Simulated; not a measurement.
Species: C2H3O, charge 0, doublet. C2H3O (SMILES [CH]1CO1, doublet).
B3LYP-D3(BJ)/def2-TZVP minimum from the program:
```
C
H 1 1.0841
H 1 1.0855 2 116.13
C 1 1.4453 2 119.59 3 -161.77
O 4 1.3627 1 63.15 2 -100.82
H 4 1.0856 5 122.06 1 125.52
```
Charge 0, spin multiplicity 2.

Atomisation energy term by term, kcal/mol (programs: the program). Open shells are spin-unrestricted; no spin-orbit coupling. Cores are frozen in correlated methods. Rows without X2C or -DK are non-relativistic. CBS(X,Y): correlation extrapolated as X^-3, Hartree-Fock from the larger set (Q,5: extrapolated as (X+1)exp(-9√X)). A bracket is a step between two methods taken in the basis named. '+ core + X2C': CCSD(T) terms for core correlation (cc-pwCVTZ) and scalar relativity (cc-pVTZ-DK). Where a partner has so few electrons that a lower coupled-cluster level is exact, that level stands in.

| term | basis | kcal/mol |
|---|---|---|
| Hartree-Fock | CBS(cc-pVQZ,cc-pV5Z) | 372.59 |
| CCSD correlation | CBS(cc-pVQZ,cc-pV5Z) | 153.86 |
| (T) | CBS(cc-pVQZ,cc-pV5Z) | 11.85 |
| CCSDT(Q) - CCSD(T) | cc-pVDZ | 0.77 |
| core correlation | cc-pwCVTZ | 2.29 |
| scalar relativity | X2C, cc-pVTZ-DK | -0.52 |
| minus zero-point energy | B3LYP-D3(BJ)/def2-TZVP, harmonic | -27.51 |
| sum: D0 |  | 513.3 |
